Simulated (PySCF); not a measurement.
**N2H3 (hydrazinyl radical): UTPSS/def2-TZVP**

Aim: the energy change on altering one bond length of N2H3 (hydrazinyl radical) at UTPSS/def2-TZVP, from 2 runs. Input form: a Python script.

Program for the calculation: PySCF 2.14.0.

2 further runs of the same task are left out: 2 set aside as unsound or not needed. Runs told in other sessions of the task aren't counted.

### Step 1. The molecule

N2H3: 5 atoms, total charge 0, spin state doublet. As SMILES, `[NH]N`. Geometry: relaxed at GFN2-xTB. This is one conformer, not always the lowest.

Bond lengths: N1–N2 1.335 Å, N1–H3 1.020 Å, N2–H4 1.011 Å, N2–H5 1.017 Å. Angles: N1–N2–H4 112.8°, N1–N2–H5 121.7°, N2–N1–H3 109.8°, H4–N2–H5 116.1°.

### Step 2. A single-point energy at UTPSS/def2-TZVP

The input, calc.py:

```python
from pyscf import gto, dft

mol = gto.M(
    atom=[
    ('N', (-0.174970, -0.805480, 0.447260)),
    ('N', (-0.126270, 0.251970, -0.365880)),
    ('H', (0.751750, -0.989150, 0.831090)),
    ('H', (-1.043070, 0.577800, -0.638700)),
    ('H', (0.592550, 0.964850, -0.273770)),
],
    max_memory=1860,
    spin=1,
    verbose=3,
    charge=0,
    basis='def2-tzvp',
)

myscf = dft.UKS(mol)
myscf.xc = 'tpss'
myscf.grids.level = 5
myscf.conv_tol = 1e-10
myscf.kernel()
if not myscf.converged:
    myscf = myscf.newton().run(myscf.mo_coeff, myscf.mo_occ)

etot = myscf.e_tot
print('E(%s) = %.9f' % ('TPSS', etot))
```

The run is started by

```sh
OMP_NUM_THREADS=1 python calc.py
```

Output:

```text
WARN: HOMO -0.167200795373457 >= LUMO -0.167200795373461

converged SCF energy = -111.292486796319  <S^2> = 0.75353343  2S+1 = 2.0035303
E(TPSS) = -111.292486796
```

It took 36 s on 1 thread of Arm Neoverse V1, shared host; peak memory 0.46 GiB.

### Step 3. The distorted shape, same level

The input, calc.py:

```python
from pyscf import gto, dft

mol = gto.Mole()
mol.atom = '''
N     -0.358256    -2.121658     1.306207
N     -0.238616     0.476154    -0.691413
H      1.392991    -2.468744     2.031541
H     -1.971117     1.091884    -1.206968
H      1.119757     1.823302    -0.517350
'''
mol.verbose = 3
mol.max_memory = 1860
mol.unit = 'bohr'
mol.spin = 1
mol.basis = 'def2-tzvp'
mol.build()

calc0 = dft.UKS(mol)
calc0.xc = 'tpss'
calc0.grids.level = 5
calc0.conv_tol = 1e-10
calc0.kernel()
if not calc0.converged:
    calc0 = calc0.newton().run(calc0.mo_coeff, calc0.mo_occ)

etot = calc0.e_tot
print('Final energy', etot)
```

The run is started by

```sh
OMP_NUM_THREADS=1 python calc.py
```

Output:

```text
WARN: HOMO -0.20890064809517 >= LUMO -0.208900648095174

converged SCF energy = -111.236049474698  <S^2> = 0.75472789  2S+1 = 2.0047223
Final energy -111.23604947469825
```

It took 41 s on 1 thread of Arm Neoverse V1, shared host; peak memory 0.46 GiB.

### Step 4. What came out

At UTPSS/def2-TZVP:

| quantity | value |
| --- | --- |
| first shape: total energy | -111.29249 Eh |
| first shape: dipole moment | 2.60 D |
| first shape: HOMO energy (highest over α and β) | -3.86 eV |
| first shape: LUMO energy (lowest over α and β) | -1.69 eV |
| first shape: ⟨S²⟩ | 0.754 |
| distorted shape: total energy | -111.23605 Eh |
| distorted shape: dipole moment | 2.06 D |
| distorted shape: HOMO energy (highest over α and β) | -5.51 eV |
| distorted shape: LUMO energy (lowest over α and β) | -3.22 eV |
| distorted shape: ⟨S²⟩ | 0.755 |
| energy change with the N1–N2 bond stretched from 1.335 to 1.735 Å | 1.536 eV |

What this shows: With the N1–N2 bond stretched from 1.335 to 1.735 Å the energy rises by 1.54 eV (35 kcal/mol). The first shape isn't relaxed at this level, so the change isn't measured from a minimum. Mulliken charges (first shape) run from -0.36 on N1 to +0.25 on H4; they depend strongly on the basis.
